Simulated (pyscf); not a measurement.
6 group-13 steps of one kind (four-centre exchange, closed-shell): reaction energy in eV, from the separated reactants or the lowest minimum found. PySCF, gas phase, ωB97X-D3(BJ)/def2-SVP geometries. MP2 and CC: frozen core, UHF for open shells. ΔMP2 is the change of the MP2 total energy from the triple- to the quadruple-zeta basis. Functionals in def2-TZVP; the last column is CCSD(T)/def2-TZVPP + ΔMP2(QZVPP). Rows were drawn at random from the steps of this kind and element class whose saddle was verified and whose references are stable, among light species with clean single-reference diagnostics.

| step | PBE | r²SCAN | M06-2X | CCSD(T) |
|---|---|---|---|---|
| HF + F–B(F)–Cl → F–B(F)–F + HCl | -0.63 | -0.70 | -0.74 | -0.66 |
| HCl + H₃Si–BH–Cl → Cl–BH–Cl + SiH₄ | -1.14 | -1.21 | -1.21 | -1.13 |
| H₃C–F + F–BH–F -> F–B(F)–F + CH₄ | ? | -2.51 | -2.49 | -2.47 |
| HO–SiH₃ + H₂B–OH → HO–BH–OH + SiH₄ | -0.69 | -0.67 | -0.60 | -0.59 |
| H₂B–Cl + HF → H₂B–F + HCl | ? | -0.54 | -0.54 | -0.48 |
| H₂O + H₃C–B=O -> O=B–OH + CH₄ | -0.73 | -0.78 | -0.83 | -0.64 |

Complete the blanks.


- H₃C–F + F–BH–F -> F–B(F)–F + CH₄, PBE: -2.37
- H₂B–Cl + HF → H₂B–F + HCl, PBE: -0.50

Differences from the last column (eV): PBE: mean -0.02, median -0.02, mean size 0.06, lower in 4 of 6; r²SCAN: mean -0.07, median -0.07, mean size 0.07, lower in 6 of 6; M06-2X: mean -0.07, median -0.07, mean size 0.07, lower in 6 of 6. PBE is closest for row 2 (0.01 eV apart) and farthest for row 4 (0.10 eV). PBE, r²SCAN and M06-2X carry no added dispersion term. The last column is a level with limits of its own. The CCSD(T) − MP2 part came from the unnamed code, without density fitting, on the same reference.
